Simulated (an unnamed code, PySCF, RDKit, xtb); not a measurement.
# CH2FO+: a search for the lowest isomer, part 2 of 3

Only the formula CH2FO+ is given (charge +1). Aim: find the structure of lowest free energy at 298.15 K, then its properties.

xtb, the unnamed code and PySCF; isolated molecules.

## (5) Refinement at PBE0-D3(BJ)/def2-SVP

3 candidates are relaxed at PBE0-D3(BJ)/def2-SVP (chosen among the lowest in one piece). The first, c797a:

run.py reads:

```python
from pyscf import gto, dft
from pyscf.geomopt.geometric_solver import kernel as optimise

mol = gto.Mole()
mol.atom = '''
C       -2.446864       0.615644      -0.064356
F       -2.806357       0.487825       1.148566
O       -2.142611      -0.337487      -0.761876
H       -2.156388      -1.273606      -0.425862
H       -2.424560       1.646768      -0.457387
'''
mol.verbose = 3
mol.basis = 'def2-svp'
mol.charge = 1
mol.spin = 0
mol.max_memory = 1860
mol.build()

myscf = dft.RKS(mol, xc='pbe0')
myscf = myscf.density_fit(auxbasis='def2-universal-jkfit')
myscf.disp = 'd3bj'
myscf.conv_tol = 1e-10
myscf.grids.level = 4
myscf.max_cycle = 100
converged, mol_eq = optimise(myscf, maxsteps=100, convergence_set='GAU_TIGHT')
print('converged:', converged)
print(mol_eq.tostring())

myscf.reset(mol_eq)
mol = mol_eq
myscf.kernel()
if not myscf.converged:
    myscf = myscf.newton().run(myscf.mo_coeff, myscf.mo_occ)
energy = myscf.e_tot
print('Final energy', energy)
```

Started as:

```sh
$ OMP_NUM_THREADS=1 python run.py
```

Output:

```text
#|     Arguments passed to driver run_optimizer():      |#
convergence_set           GAU_TIGHT
maxiter                   100
----------------------------------------------------------
Custom engine selected.
Bonds will be generated from interatomic distances less than 1.20 times sum of covalent radii
15 internal coordinates being used (instead of 15 Cartesians)
Internal coordinate system (atoms numbered from 1):
Distance 1-2
Distance 1-3
Distance 1-5
Distance 3-4
Angle 2-1-5
Angle 3-1-5
Angle 1-3-4
Out-of-Plane 1-2-3-5
Dihedral 2-1-3-4
Dihedral 5-1-3-4
Translation-X 1-5
Translation-Y 1-5
Translation-Z 1-5
Rotation-A 1-5
Rotation-B 1-5
Rotation-C 1-5
> ===== Optimization Info: ====
> Job type: Energy minimization
> Maximum number of optimization cycles: 100
> Initial / maximum trust radius (Angstrom): 0.100 / 0.300
> Convergence Criteria:
> Will converge when all 5 criteria are reached:
>  |Delta-E| < 1.00e-06
>  RMS-Grad  < 1.00e-05
>  Max-Grad  < 1.50e-05
>  RMS-Disp  < 4.00e-05
>  Max-Disp  < 6.00e-05
> === End Optimization Info ===

Geometry optimization cycle 1
Cartesian coordinates (Angstrom)
 Atom        New coordinates             dX        dY        dZ
   C  -2.446864   0.615644  -0.064356    0.000000 -0.000000  0.000000
   F  -2.806357   0.487825   1.148566    0.000000  0.000000  0.000000
   O  -2.142611  -0.337487  -0.761876    0.000000  0.000000  0.000000
   H  -2.156388  -1.273606  -0.425862    0.000000  0.000000  0.000000
   H  -2.424560   1.646768  -0.457387    0.000000  0.000000  0.000000

WARN: Mole.unit (angstrom) is changed to Bohr

converged SCF energy = -213.653803723755
--------------- DFRKS_Scanner gradients ---------------
         x                y                z
0 C     0.0127603141    -0.0168678716    -0.0363391386
1 F    -0.0056036618     0.0016451943     0.0177411318
2 O    -0.0076719687     0.0223201500     0.0180719531
3 H     0.0016614720    -0.0086867373    -0.0027034923
4 H    -0.0011473727     0.0015840338     0.0032376237
----------------------------------------------
cycle 1: E = -213.653803724  dE = -213.654  norm(grad) = 0.0556796
Step    0 : Gradient = 2.490e-02/4.205e-02 (rms/max) Energy = -213.6538037238
Hessian Eigenvalues: 2.30000e-02 3.13578e-02 5.00000e-02 ... 4.86337e-01 7.57677e-01 9.55355e-01

Geometry optimization cycle 2
Cartesian coordinates (Angstrom)
 Atom        New coordinates             dX        dY        dZ
   C  -2.445998   0.626878  -0.071102    0.000866  0.011234 -0.006746
   F  -2.793300   0.433251   1.123147    0.013057 -0.054574 -0.025419
   O  -2.139304  -0.337431  -0.772559    0.003307  0.000056 -0.010683
   H  -2.174212  -1.241234  -0.377935   -0.017824  0.032372  0.047927
   H  -2.423902   1.657958  -0.462893    0.000658  0.011190 -0.005506
converged SCF energy = -213.654745701808
--------------- DFRKS_Scanner gradients ---------------
         x                y                z
0 C     0.0049459169     0.0051681417    -0.0178975831
1 F    -0.0000827192    -0.0076647213     0.0027010527
2 O    -0.0052078670     0.0033440363     0.0160173927
3 H     0.0007175374    -0.0013893040    -0.0019114119
4 H    -0.0003682539     0.0005420241     0.0010842632
----------------------------------------------
cycle 2: E = -213.654745702  dE = -0.000941978  norm(grad) = 0.027205
Step    1 : Displace = 3.978e-02/6.172e-02 (rms/max) Trust = 1.000e-01 (=) Grad = 1.217e-02/1.927e-02 (rms/max) E (change) = -213.6547457018 (-9.420e-04) Quality = 0.859
Hessian Eigenvalues: 2.30000e-02 3.13580e-02 4.99996e-02 ... 5.40094e-01 7.40796e-01 8.75443e-01

Geometry optimization cycle 3
Cartesian coordinates (Angstrom)
 Atom        New coordinates             dX        dY        dZ
   C  -2.452341   0.596503  -0.040680   -0.006343 -0.030375  0.030422
   F  -2.800808   0.462889   1.138545   -0.007508  0.029639  0.015397
   O  -2.126065  -0.332607  -0.817235    0.013239  0.004824 -0.044676
   H  -2.178834  -1.199875  -0.376344   -0.004622  0.041359  0.001592
   H  -2.418781   1.612926  -0.465993    0.005120 -0.045033 -0.003101
converged SCF energy = -213.652914547969
--------------- DFRKS_Scanner gradients ---------------
         x                y                z
0 C    -0.0094597478    -0.0147744303     0.0354459988
1 F     0.0018557208     0.0121278538    -0.0098103738
2 O     0.0086080802    -0.0115133664    -0.0244770227
3 H    -0.0020224037     0.0163896929     0.0014870491
4 H     0.0010176233    -0.0022398448    -0.0026374180
----------------------------------------------
cycle 3: E = -213.652914548  dE = 0.00183115  norm(grad) = 0.053895
Step    2 : Displace = 4.255e-02/4.708e-02 (rms/max) Trust = 1.414e-01 (+) Grad = 2.410e-02/3.955e-02 (rms/max) E (change) = -213.6529145480 (+1.831e-03) Quality = -1.078
Rejecting step - quality is lower than -1.0
Hessian Eigenvalues: 2.30000e-02 3.13580e-02 4.99996e-02 ... 5.40094e-01 7.40796e-01 8.75443e-01

Geometry optimization cycle 4
Cartesian coordinates (Angstrom)
 Atom        New coordinates             dX        dY        dZ
   C  -2.449547   0.612707  -0.055041    0.002794  0.016204 -0.014360
   F  -2.799907   0.463165   1.135413    0.000901  0.000275 -0.003132
   O  -2.134264  -0.338108  -0.788833   -0.008200 -0.005501  0.028402
   H  -2.170391  -1.236204  -0.392043    0.008443 -0.036329 -0.015699
   H  -2.422638   1.637903  -0.460850   -0.003856  0.024978  0.005143
converged SCF energy = -213.655228056254
--------------- DFRKS_Scanner gradients ---------------
         x                y                z
0 C    -0.0009520668    -0.0034520898     0.0040731362
1 F    -0.0002786885     0.0036936682    -0.0002016880
2 O     0.0013872976    -0.0042460153    -0.0031656233
3 H     0.0000276332     0.0040288328    -0.0013428528
4 H    -0.0001819739    -0.0000328376     0.0006411619
----------------------------------------------
cycle 4: E = -213.655228056  dE = -0.00231351  norm(grad) = 0.00957238
Step    3 : Displace = 2.235e-02/3.287e-02 (rms/max) Trust = 2.127e-02 (x) Grad = 4.281e-03/5.475e-03 (rms/max) E (change) = -213.6552280563 (-4.824e-04) Quality = 0.420
Hessian Eigenvalues: 2.30000e-02 3.13579e-02 4.99998e-02 ... 6.27005e-01 8.13360e-01 9.12861e-01

Geometry optimization cycle 5
Cartesian coordinates (Angstrom)
 Atom        New coordinates             dX        dY        dZ
   C  -2.448679   0.617663  -0.058685    0.000868  0.004957 -0.003644
   F  -2.797609   0.450698   1.131525    0.002298 -0.012467 -0.003888
   O  -2.135338  -0.335906  -0.786216   -0.001074  0.002202  0.002618
   H  -2.172829  -1.236226  -0.384375   -0.002438 -0.000022  0.007668
   H  -2.422442   1.643552  -0.463668    0.000196  0.005649 -0.002818
converged SCF energy = -213.655335297669
--------------- DFRKS_Scanner gradients ---------------
         x                y                z
0 C     0.0000865702    -0.0001369417     0.0000330678
1 F    -0.0000506620     0.0000345191     0.0000691542
2 O     0.0000033023    -0.0002659839    -0.0000153398
3 H    -0.0000109147     0.0003718935    -0.0000747774
4 H    -0.0000240682    -0.0000103306    -0.0000125914
----------------------------------------------
cycle 5: E = -213.655335298  dE = -0.000107241  norm(grad) = 0.000501732
Step    4 : Displace = 8.147e-03/1.337e-02 (rms/max) Trust = 2.127e-02 (=) Grad = 2.244e-04/3.795e-04 (rms/max) E (change) = -213.6553352977 (-1.072e-04) Quality = 1.029
Hessian Eigenvalues: 2.30000e-02 3.13712e-02 4.99983e-02 ... 6.32421e-01 8.05638e-01 9.10525e-01

Geometry optimization cycle 6
Cartesian coordinates (Angstrom)
 Atom        New coordinates             dX        dY        dZ
   C  -2.449265   0.617913  -0.058837   -0.000586  0.000249 -0.000152
   F  -2.797573   0.451225   1.131604    0.000036  0.000528  0.000079
   O  -2.135479  -0.335876  -0.785853   -0.000141  0.000031  0.000362
   H  -2.172593  -1.236966  -0.384646    0.000236 -0.000740 -0.000271
   H  -2.422217   1.643852  -0.463656    0.000225  0.000300  0.000012
converged SCF energy = -213.655335457174
--------------- DFRKS_Scanner gradients ---------------
         x                y                z
0 C    -0.0001440520    -0.0000044888    -0.0001289565
1 F     0.0000383849     0.0000090610     0.0000670714
2 O     0.0000512521     0.0000181174     0.0000297444
3 H     0.0000069180    -0.0000432923    -0.0000084671
4 H     0.0000516536     0.0000137506     0.0000401511
----------------------------------------------
cycle 6: E = -213.655335457  dE = -1.59505e-07  norm(grad) = 0.000231857
Step    5 : Displace = 5.643e-04/9.380e-04 (rms/max) Trust = 3.009e-02 (+) Grad = 1.037e-04/1.934e-04 (rms/max) E (change) = -213.6553354572 (-1.595e-07) Quality = 0.485
Hessian Eigenvalues: 2.30003e-02 4.59160e-02 4.96382e-02 ... 6.31072e-01 7.87800e-01 9.00150e-01

Geometry optimization cycle 7
Cartesian coordinates (Angstrom)
 Atom        New coordinates             dX        dY        dZ
   C  -2.448681   0.618087  -0.058649    0.000584  0.000174  0.000188
   F  -2.797756   0.451346   1.131520   -0.000183  0.000121 -0.000084
   O  -2.135566  -0.335834  -0.785787   -0.000087  0.000041  0.000066
   H  -2.172824  -1.236995  -0.384565   -0.000231 -0.000029  0.000081
   H  -2.422508   1.643884  -0.463883   -0.000291  0.000033 -0.000227
converged SCF energy = -213.655335487096
--------------- DFRKS_Scanner gradients ---------------
         x                y                z
0 C     0.0001301872     0.0000493732     0.0000035714
1 F    -0.0000389823    -0.0000130331    -0.0000091187
2 O    -0.0000472749     0.0000643283    -0.0000094090
3 H     0.0000077096    -0.0001085608     0.0000143757
4 H    -0.0000474087     0.0000010359     0.0000001359
----------------------------------------------
cycle 7: E = -213.655335487  dE = -2.99218e-08  norm(grad) = 0.000204777
Step    6 : Displace = 3.443e-04/6.568e-04 (rms/max) Trust = 3.009e-02 (=) Grad = 9.158e-05/1.393e-04 (rms/max) E (change) = -213.6553354871 (-2.992e-08) Quality = 0.215
Hessian Eigenvalues: 2.30005e-02 4.85243e-02 5.00000e-02 ... 6.29032e-01 7.91722e-01 8.96045e-01

Geometry optimization cycle 8
Cartesian coordinates (Angstrom)
 Atom        New coordinates             dX        dY        dZ
   C  -2.448870   0.618041  -0.058714   -0.000189 -0.000045 -0.000065
   F  -2.797710   0.451308   1.131508    0.000046 -0.000038 -0.000012
   O  -2.135559  -0.335826  -0.785843    0.000007  0.000008 -0.000056
   H  -2.172875  -1.236744  -0.384381   -0.000051  0.000250  0.000184
   H  -2.422400   1.643838  -0.463927    0.000108 -0.000046 -0.000043
converged SCF energy = -213.655335550156
--------------- DFRKS_Scanner gradients ---------------
         x                y                z
0 C     0.0000382736    -0.0000018328     0.0000129436
1 F    -0.0000099839    -0.0000053802    -0.0000076370
2 O    -0.0000127933    -0.0000037104     0.0000007868
3 H     0.0000019842     0.0000074071    -0.0000043552
4 H    -0.0000132701    -0.0000033414    -0.0000021879
----------------------------------------------
cycle 8: E = -213.65533555  dE = -6.30598e-08  norm(grad) = 4.76506e-05
Step    7 : Displace = 1.739e-04/2.730e-04 (rms/max) Trust = 1.721e-04 (-) Grad = 2.131e-05/4.044e-05 (rms/max) E (change) = -213.6553355502 (-6.306e-08) Quality = 0.936
Hessian Eigenvalues: 2.30005e-02 4.76891e-02 5.00000e-02 ... 6.29058e-01 7.92206e-01 8.97886e-01

Geometry optimization cycle 9
Cartesian coordinates (Angstrom)
 Atom        New coordinates             dX        dY        dZ
   C  -2.448997   0.618121  -0.058769   -0.000127  0.000080 -0.000055
   F  -2.797738   0.451532   1.131506   -0.000028  0.000223 -0.000002
   O  -2.135623  -0.335819  -0.785781   -0.000064  0.000007  0.000062
   H  -2.172948  -1.236720  -0.384256   -0.000073  0.000025  0.000125
   H  -2.422350   1.643896  -0.464031    0.000051  0.000058 -0.000104
converged SCF energy = -213.655335554235
--------------- DFRKS_Scanner gradients ---------------
         x                y                z
0 C    -0.0000047071    -0.0000013271    -0.0000003819
1 F     0.0000024634    -0.0000029196     0.0000002741
2 O     0.0000027452    -0.0000001254     0.0000000038
3 H     0.0000022866    -0.0000025300    -0.0000031431
4 H     0.0000014037     0.0000000274     0.0000028245
----------------------------------------------
cycle 9: E = -213.655335554  dE = -4.07883e-09  norm(grad) = 8.81708e-06
Step    8 : Displace = 5.274e-05/9.629e-05 (rms/max) Trust = 2.434e-04 (+) Grad = 3.943e-06/4.905e-06 (rms/max) E (change) = -213.6553355542 (-4.079e-09) Quality = 0.625
Hessian Eigenvalues: 2.30003e-02 2.56566e-02 5.00000e-02 ... 6.29308e-01 7.92254e-01 9.02149e-01

Geometry optimization cycle 10
Cartesian coordinates (Angstrom)
 Atom        New coordinates             dX        dY        dZ
   C  -2.449071   0.618252  -0.058823   -0.000075  0.000131 -0.000055
   F  -2.797804   0.451843   1.131480   -0.000066  0.000311 -0.000027
   O  -2.135723  -0.335803  -0.785697   -0.000100  0.000016  0.000083
   H  -2.173105  -1.236638  -0.384031   -0.000158  0.000081  0.000225
   H  -2.422327   1.643971  -0.464219    0.000023  0.000075 -0.000188
converged SCF energy = -213.655335554452
--------------- DFRKS_Scanner gradients ---------------
         x                y                z
0 C    -0.0000154542    -0.0000024591    -0.0000021658
1 F     0.0000057630    -0.0000033220     0.0000015562
2 O     0.0000067497     0.0000006778    -0.0000010018
3 H     0.0000017500    -0.0000014559    -0.0000018998
4 H     0.0000053704    -0.0000003390     0.0000031261
----------------------------------------------
cycle 10: E = -213.655335554  dE = -2.17199e-10  norm(grad) = 1.97682e-05
Step    9 : Displace = 1.459e-05/2.344e-05 (rms/max) Trust = 2.434e-04 (=) Grad = 8.841e-06/1.580e-05 (rms/max) E (change) = -213.6553355545 (-2.172e-10) Quality = 0.079
Poor-quality step dominated by net translation/rotation detected; will project out net forces and torques past this point.
Hessian Eigenvalues: 1.87779e-03 2.30007e-02 5.00000e-02 ... 6.30534e-01 7.92294e-01 9.02444e-01

Geometry optimization cycle 11
Cartesian coordinates (Angstrom)
 Atom        New coordinates             dX        dY        dZ
   C  -2.449132   0.618409  -0.058880   -0.000060  0.000157 -0.000057
   F  -2.797888   0.452213   1.131446   -0.000084  0.000370 -0.000034
   O  -2.135843  -0.335785  -0.785597   -0.000119  0.000017  0.000100
   H  -2.173296  -1.236546  -0.383771   -0.000191  0.000093  0.000260
   H  -2.422313   1.644058  -0.464444    0.000014  0.000088 -0.000225
converged SCF energy = -213.655335555361
--------------- DFRKS_Scanner gradients ---------------
         x                y                z
0 C    -0.0000151275    -0.0000021995    -0.0000017879
1 F     0.0000054984    -0.0000039487     0.0000021090
2 O     0.0000070455     0.0000005760    -0.0000024188
3 H     0.0000013636    -0.0000002528    -0.0000010190
4 H     0.0000053864    -0.0000011013     0.0000027771
----------------------------------------------
cycle 11: E = -213.655335555  dE = -9.09438e-10  norm(grad) = 1.95926e-05
Step   10 : Displace = 6.777e-06/1.194e-05 (rms/max) Trust = 7.297e-06 (-) Grad = 8.089e-06/1.543e-05 (rms/max) E (change) = -213.6553355554 (-9.094e-10) Quality = 0.145
Hessian Eigenvalues: 2.18338e-02 2.33885e-02 4.99999e-02 ... 6.31110e-01 7.93285e-01 9.03069e-01

Geometry optimization cycle 12
Cartesian coordinates (Angstrom)
 Atom        New coordinates             dX        dY        dZ
   C  -2.449126   0.618410  -0.058880    0.000006  0.000002  0.000000
   F  -2.797890   0.452210   1.131443   -0.000002 -0.000002 -0.000002
   O  -2.135843  -0.335785  -0.785596   -0.000000 -0.000000  0.000002
   H  -2.173299  -1.236545  -0.383767   -0.000003  0.000001  0.000004
   H  -2.422315   1.644059  -0.464448   -0.000002  0.000001 -0.000004
converged SCF energy = -213.655335555635
--------------- DFRKS_Scanner gradients ---------------
         x                y                z
0 C    -0.0000118335    -0.0000025335    -0.0000027869
1 F     0.0000045752    -0.0000049870     0.0000023562
2 O     0.0000055900     0.0000016681    -0.0000011034
3 H     0.0000013366    -0.0000002886    -0.0000009383
4 H     0.0000044989    -0.0000007848     0.0000021323
----------------------------------------------
cycle 12: E = -213.655335556  dE = -2.7336e-10  norm(grad) = 1.64004e-05
Step   11 : Displace = 4.072e-06/6.275e-06 (rms/max) Trust = 4.000e-06 (-) Grad = 6.476e-06/1.249e-05 (rms/max) E (change) = -213.6553355556 (-2.734e-10) Quality = 1.208
Hessian Eigenvalues: 2.18338e-02 2.33885e-02 4.99999e-02 ... 6.31110e-01 7.93285e-01 9.03069e-01
Converged! =D

converged: True
C          -2.44912561        0.61841012       -0.05888034
F          -2.79788951        0.45221049        1.13144341
O          -2.13584260       -0.33578528       -0.78559584
H          -2.17329914       -1.23654498       -0.38376707
H          -2.42231491        1.64405900       -0.46444814
converged SCF energy = -213.655335555635
Final energy -213.65533555563482
```

Energy change by step (eV): 0.0000, -0.0256, 0.0242, -0.0388, -0.0417, -0.0417, -0.0417, -0.0417, -0.0417, -0.0417, -0.0417, -0.0417.

After the run. Bond lengths: C1–F2 1.251 Å, C1–O3 1.240 Å, O3–H4 0.987 Å, C1–H5 1.103 Å. Angles: F2–C1–O3 121.7°, F2–C1–H5 118.7°, O3–C1–H5 119.6°, C1–O3–H4 117.0°.

## (6) The relaxed candidates

```tsv
label	spin	r2SCAN-D4/def2-SVP (kcal/mol)	PBE0-D3(BJ)/def2-SVP, relaxed (kcal/mol)
c797a	singlet	0.0	0.0
c302	singlet	0.8	1.0
c841	singlet	70.0	65.5
```

c797a: Bond lengths: C1–F2 1.251 Å, C1–O3 1.240 Å, O3–H4 0.987 Å, C1–H5 1.103 Å. Angles: F2–C1–O3 121.7°, F2–C1–H5 118.7°, O3–C1–H5 119.6°, C1–O3–H4 117.0°.

c302: Bond lengths: C1–F2 1.244 Å, C1–O3 1.242 Å, O3–H4 0.982 Å, C1–H5 1.106 Å. Angles: F2–C1–O3 117.3°, F2–C1–H5 117.5°, O3–C1–H5 125.2°, C1–O3–H4 116.2°.

c841: Bond lengths: C1–F2 1.235 Å, C1–O3 1.489 Å, O3–H4 0.983 Å, O3–H5 0.991 Å. Angles: F2–C1–O3 102.9°, C1–O3–H4 115.6°, C1–O3–H5 128.0°, H4–O3–H5 116.4°.

## (7) Harmonic analysis of the finalists

The lowest few in one piece go on as finalists. Harmonic vibrations at PBE0-D3(BJ)/def2-SVP test each finalist and give the zero-point energy and the thermal terms. The first, c797a:

input.yaml reads:

```yaml
crystal:
  periodic: [false, false, false]
  atoms:
    - symbol: C
      position_ang: [-2.449126, 0.618410, -0.058880]
    - symbol: F
      position_ang: [-2.797890, 0.452210, 1.131443]
    - symbol: O
      position_ang: [-2.135843, -0.335785, -0.785596]
    - symbol: H
      position_ang: [-2.173299, -1.236545, -0.383767]
    - symbol: H
      position_ang: [-2.422315, 1.644059, -0.464448]
basis:
  gaussian: {orbitals: def2-SVP}
total_charge: 1
hamiltonian: {xc: pbe0, dispersion: d3bj}
scf: {lower_state_search: "off"}
phonons: {}
```

Started as:

```sh
$ dft run input.yaml --threads 1 --pin off --max-ram 2610MiB --events-out events.jsonl --progress --plain --runs-dir runs
```

Output (excerpt; [...] marks lines left out):

```text
Warning: RAYON_NUM_THREADS=1 ignored (pool sized by the plan → 1); use --threads N
Functional definition: PBE0
  name "PBE0"
[...]
558 factors; integrals over basis functions are off by at most 2.7e-4 eV
[...]
mean field -5813.82247490 eV, -213.6540352020 hartree, gradient 6.0e-6 eV, S^2 0.000000; 0 other end points of the search recorded, 0 dependent functions left out
[...]
Atom 3 at    -2.173299    -1.236545    -0.383767 Å, force    -0.000120     0.000025     0.000203 eV/Å
Atom 4 at    -2.422315     1.644059    -0.464448 Å, force    -0.000214     0.000727    -0.000375 eV/Å
Dipole moment:     0.069512    -0.066521    -0.206305 e Å
Vibrations: 624.51 818.93 1087.35 1127.05 1334.60 1441.49 1761.31 3217.07 3600.65 cm⁻¹, zero-point energy 0.930686 eV
Checks for a lower state left out: stability, starts, cluster_reference, orbital_swaps, neighbouring_geometries, increment
```

Wall time 60 s (1 thread of Intel Xeon at 2.50GHz (Skylake/Cascade Lake), shared host).

## (8) Thermal terms of the finalists

At 298.15 K and 1 atm, ideal gas, rigid rotor and harmonic oscillator:

```tsv
label	SMILES	spin	point group	lowest mode (cm⁻¹)	zero-point (kcal/mol)	G − E (kcal/mol)
c797a	O[CH+]F	singlet	Cs	625	21.5	6.3
c302	O[CH+]F	singlet	Cs	667	21.5	6.3
c841	[OH2+][C]F	singlet	Cs	387	18.9	3.5
```

(Part 2 of 3 ends here.)
